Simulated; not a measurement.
Two isomers of C3H7N: A = `C=CCN`, B = `C/C=C/N`.

Gas-phase electronic energies from the program, PBE0-D4/def2-TZVP geometries. CCSD(T)/CBS adds triple-zeta CCSD(T) − MP2 to the extrapolated MP2 energy (def2 sets, frozen cores). Functionals use def2-TZVPP. B3LYP here is the variant with VWN-RPA as its local correlation; programs differ in this. One conformer a species, not always the lowest.

Task: Which isomer does CCSD(T)/CBS put lower? Give the gap. (An estimate is asked.)

Result: the program gave: B, by 30.9 kJ/mol.

Task: Give E(B) − E(A) in kJ/mol with CCSD(T)/def2-SVP, MP2/def2-TZVPP, BLYP-D4, B3LYP-D4, r2SCAN-D4, CCSD(T)/def2-TZVPP, B3LYP. (Best estimate.)

Result: The calculation gave: CCSD(T)/def2-SVP -35.4, MP2/def2-TZVPP -34.5, BLYP-D4 -40.2, B3LYP-D4 -38.9, r2SCAN-D4 -43.8, CCSD(T)/def2-TZVPP -30.6, B3LYP -39.7. None reverses the order clearly.

Task: Does the order hold for the free energy at 298.15 K (harmonic terms from PBE0-D4)? (An estimate is asked.)

Result: the program gave: Yes: G(B) − G(A) = -30.4 kJ/mol, for one conformer each.

Largest T1 diagnostic: 0.011.

At CCSD(T), def2-SVP lies −4.5 kJ/mol from the extrapolated value and def2-TZVPP +0.3 kJ/mol. Leaving LDA and LC-ωPBE aside and taking each functional with its dispersion term where it has one, the values, not all of them listed here, spread over 9.3 kJ/mol, from PBE-D4 to ωB97M-V. LDA lies −6.4 kJ/mol from PBE without D4.

Wall-clock times of runs on species here (11 atoms): BLYP-D4/def2-TZVPP single point (2 runs), 1.5 to 2.4 s each; CCSD(T)/def2-SVP single point (2 runs), 2.7 to 4.2 s each; B97M-V/def2-TZVPP single point (2 runs), 6 to 10 s each; PBE0-D4/def2-TZVP vibrational analysis (2 runs), 86 s to 2.4 min each. They ran on 2 threads of Arm Neoverse V1 (where recorded). Some hosts were shared, so the times are rough. The program was a development build.
